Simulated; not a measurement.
A run for the program: R-B3LYP/def2-TZVPPD on H2O (SMILES O) with ghost functions, monomers drawn apart or pushed together. Files ending in .json are basis or fitting sets from the Basis Set Exchange.

Input:
```yaml
crystal:
  periodic: [false, false, false]
  atoms:
    - {symbol: O, position_ang: [0.14541781, 0.25791158, 0.11241167]}
    - {symbol: H, position_ang: [-0.43692279, 0.42195430, 0.86624213]}
    - {symbol: H, position_ang: [-0.41687628, -0.13738397, -0.56120688]}
basis:
  gaussian:
    orbitals: def2-TZVPPD.json
    ghost_atoms:
      - {symbol: C, position_ang: [0.76807293, -0.99063537, 3.51713855]}
      - {symbol: Cl, position_ang: [-0.85212785, -0.20572315, 3.62735625]}
      - {symbol: H, position_ang: [1.07683181, -0.95865698, 2.47701985]}
      - {symbol: H, position_ang: [1.45134922, -0.43075934, 4.14763106]}
      - {symbol: H, position_ang: [0.66609953, -2.01220065, 3.86927715]}
hamiltonian:
  xc: {name: B3LYP}
scf: {lower_state_search: off}
```

**Question.** What total energy does the run end on?

**Answer.** -76.4694 hartree.
